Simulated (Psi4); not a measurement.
**HF/STO-3G run of C3H7N (azetidine)**

What is the energy change on altering one bond length of C3H7N (azetidine) at HF/STO-3G? 

Program for the calculation: Psi4 1.11.

**1. Starting point**

The species is C3H7N (11 atoms), meant as a singlet with charge 0. SMILES: `C1CNC1`. Geometry: relaxed at PBE0-D4/def2-TZVP.

Bond lengths: C1–C2 1.537 Å, C2–N3 1.472 Å, C1–C4 1.537 Å, N3–C4 1.472 Å, C1–H5 1.090 Å, C1–H6 1.089 Å, C2–H7 1.099 Å, C2–H8 1.093 Å, N3–H9 1.012 Å, C4–H10 1.099 Å, C4–H11 1.093 Å. Some angles: C1–C2–N3 88.6°, C2–C1–C4 85.6°, C2–N3–C4 90.4°, C1–C4–N3 88.6°, C1–C2–H7 111.6°, C1–C2–H8 118.0°, N3–C2–H7 114.1°, N3–C2–H8 114.8°, C2–C1–H5 112.1°, C2–C1–H6 117.8°.

**2. A single-point energy at HF/STO-3G**

Contents of job.json:

```json
{
 "schema_name": "qcschema_input",
 "schema_version": 1,
 "molecule": {
  "schema_name": "qcschema_molecule",
  "schema_version": 2,
  "symbols": ["C", "C", "N", "C", "H", "H", "H", "H", "H", "H", "H"],
  "geometry": [-1.31411555, 0.89915059, -0.94102692, -1.12312093, -0.6230994, 1.52413971, 1.22437245, -1.75965628, 0.5596046, 1.5165808, 0.33134458, -1.25012942, -2.45785339, -0.06120823, -2.35968211, -1.88789309, 2.87077744, -0.8086516, -0.85084919, 0.61520034, 3.1684849, -2.6288547, -1.97172134, 1.94927139, 2.63664038, -1.96873557, 1.83142807, 2.69089441, 1.89579215, -0.55382204, 2.194161, -0.22786318, -3.11961658],
  "molecular_charge": 0,
  "molecular_multiplicity": 1,
  "fix_symmetry": "c1"
 },
 "driver": "energy",
 "model": {
  "method": "scf",
  "basis": "STO-3G"
 },
 "keywords": {
  "puream": true,
  "e_convergence": 1e-09,
  "d_convergence": 1e-08,
  "scf_type": "pk"
 }
}
```

On the command line:

```sh
psi4 --qcschema job.json -n 1 --memory 2200MB
```

stdout:

```text
[...]
  Running in c1 symmetry.
[...]
  Nuclear repulsion =  129.351746502784465
[...]
  Multiplicity = 1
[...]
  Nalpha       = 16
  Nbeta        = 16
[...]
    Number of basis functions: 27
[...]
   @RHF iter   1:  -169.96974381383322   -3.19289e+00   8.01195e-03 DIIS/ADIIS
[...]
   @RHF iter  10:  -170.00315744151484   -1.98952e-13   2.32359e-09 DIIS
[...]
    Orbital Energies [Eh]
    ---------------------
    Doubly Occupied:
       1A    -15.306505     2A    -11.068461     3A    -11.068300
       4A    -11.044416     5A     -1.187145     6A     -0.931008
       7A     -0.874036     8A     -0.728915     9A     -0.650436
      10A     -0.622870    11A     -0.518424    12A     -0.485671
      13A     -0.481485    14A     -0.428114    15A     -0.414801
      16A     -0.302934
[...]
  @RHF Final Energy:  -170.00315744151484
   => Energetics <=
    Nuclear Repulsion Energy =            129.3517465027844651
    One-Electron Energy =                -486.4827632765736780
    Two-Electron Energy =                 187.1278593322743689
    Total Energy =                       -170.0031574415148441
[...]
 Multipole Moments:
 ------------------------------------------------------------------------------------
     Multipole            Electronic (a.u.)      Nuclear  (a.u.)        Total (a.u.)
 ------------------------------------------------------------------------------------
 L = 1.  Multiply by 2.5417464519 to convert [e a0] to [Debye]
 Dipole X            :          0.5782526           -0.5048609            0.0733917
 Dipole Y            :         -1.0568345            1.5592607            0.5024262
 Dipole Z            :          0.1866230            0.0560613            0.2426843
 Magnitude           :                                                    0.5627736
[...]
```

The result, in JSON:

```text
{
 "driver": "energy",
 "model": {
  "method": "scf",
  "basis": "STO-3G"
 },
 "success": true,
 "return_result": -170.00315744151484,
 "properties": {
  "calcinfo_nbasis": 27,
  "calcinfo_nmo": 27,
  "calcinfo_nalpha": 16,
  "calcinfo_nbeta": 16,
  "calcinfo_natom": 11,
  "nuclear_repulsion_energy": 129.35174650278447,
  "return_energy": -170.00315744151484,
  "scf_one_electron_energy": -486.4827632765737,
  "scf_two_electron_energy": 187.12785933227437,
  "scf_dipole_moment": [0.07339169292757886, 0.5024262255450689, 0.24268426753081013],
  "scf_total_energy": -170.00315744151484,
  "scf_iterations": 10
 }
}
```

Wall time 2.2 s (1 thread of AMD EPYC 7R43 (Zen 3), shared host); peak memory 0.18 GiB.

**3. The distorted shape: energy and gradient at HF/STO-3G**

Contents of c3h7n.json:

```json
{
 "schema_name": "qcschema_input",
 "schema_version": 1,
 "molecule": {
  "schema_name": "qcschema_molecule",
  "schema_version": 2,
  "symbols": ["C", "C", "N", "C", "H", "H", "H", "H", "H", "H", "H"],
  "geometry": [-1.08830461, 1.10140042, -1.0047825, -0.89730999, -0.42084957, 1.46038413, 1.45018339, -1.55740645, 0.49584902, 1.74239174, 0.53359441, -1.313885, -2.23204245, 0.1410416, -2.42343769, -1.66208216, 3.07302727, -0.87240718, -0.62503825, 0.81745017, 3.10472932, -2.6288547, -1.97172134, 1.94927139, 2.86245131, -1.76648575, 1.76767249, 2.91670535, 2.09804197, -0.61757762, 2.41997194, -0.02561335, -3.18337216],
  "molecular_charge": 0,
  "molecular_multiplicity": 1,
  "fix_symmetry": "c1",
  "fix_com": true,
  "fix_orientation": true
 },
 "driver": "gradient",
 "model": {
  "method": "hf",
  "basis": "STO-3G"
 },
 "keywords": {
  "puream": true,
  "e_convergence": 1e-09,
  "d_convergence": 1e-08,
  "scf_type": "pk",
  "scf_properties": ["WIBERG_LOWDIN_INDICES", "MULLIKEN_CHARGES", "QUADRUPOLE"]
 }
}
```

On the command line:

```sh
psi4 --qcschema c3h7n.json -n 1 --memory 2200MB
```

stdout (excerpt; [...] marks lines left out):

```text
[...]
  Running in c1 symmetry.
[...]
  Nuclear repulsion =  128.694824968484198
[...]
  Multiplicity = 1
[...]
  Nalpha       = 16
  Nbeta        = 16
[...]
    Number of basis functions: 27
[...]
   @RHF iter   1:  -169.95030401138266   -3.27642e+00   8.18920e-03 DIIS/ADIIS
[...]
   @RHF iter  10:  -169.98530212845202   -4.26326e-13   2.36011e-09 DIIS
[...]
  @RHF Final Energy:  -169.98530212845202
   => Energetics <=
    Nuclear Repulsion Energy =            128.6948249684841983
    One-Electron Energy =                -485.2295475019582796
    Two-Electron Energy =                 186.5494204050220901
    Total Energy =                       -169.9853021284520196
[...]
 Multipole Moments:
 ------------------------------------------------------------------------------------
     Multipole            Electronic (a.u.)      Nuclear  (a.u.)        Total (a.u.)
 ------------------------------------------------------------------------------------
 L = 1.  Multiply by 2.5417464519 to convert [e a0] to [Debye]
 Dipole X            :         -9.6460860            9.7430576            0.0969716
 Dipole Y            :          1.7688528           -1.2512330            0.5176198
[...]
  -Total Gradient:
     Atom            X                  Y                   Z
    ------   -----------------  -----------------  -----------------
       1        0.013051909204    -0.004725977634     0.009903773550
       2        0.085394281590     0.061185478602    -0.038238700548
       3        0.007517637491     0.018532167842     0.010252951522
       4       -0.017362707400    -0.015255617480     0.016049534110
       5       -0.002051804170    -0.002800805523    -0.002210212427
       6       -0.001625103612     0.002454897767    -0.000881560187
       7        0.002341530994     0.004673283660     0.000476683193
       8       -0.072995191625    -0.066283088267     0.020212348628
       9       -0.016851628554    -0.001170807340    -0.016614865773
      10        0.001489606592     0.004025921116     0.002033812371
      11        0.001091469489    -0.000635452742    -0.000983764439
[...]
```

It took 2.3 s on 1 thread of AMD EPYC 7R43 (Zen 3), shared host; peak memory 0.18 GiB.

**4. Outcome**

Level: HF/STO-3G.

```
                                                         quantity          value
                                        first shape: total energy  -170.00316 Eh
                                       first shape: dipole moment         1.43 D
                                         first shape: HOMO energy       -8.24 eV
                                         first shape: LUMO energy       14.80 eV
                                       first shape: HOMO–LUMO gap       23.04 eV
                                    distorted shape: total energy  -169.98530 Eh
                                   distorted shape: dipole moment         1.46 D
                                     distorted shape: HOMO energy       -8.20 eV
                                     distorted shape: LUMO energy       14.54 eV
                                   distorted shape: HOMO–LUMO gap       22.74 eV
                        distorted shape: largest force on an atom     5.749 eV/Å
energy change with the C2–H8 bond stretched from 1.093 to 1.257 Å       0.486 eV
```

What this shows: With the C2–H8 bond stretched from 1.093 to 1.257 Å the energy rises by 0.49 eV (46.9 kJ/mol). The first shape isn't relaxed at this level, so the change isn't measured from a minimum. The minimal basis adds a large error of its own. Mulliken charges (distorted shape) run from -0.34 on N3 to +0.15 on H9; they depend strongly on the basis.
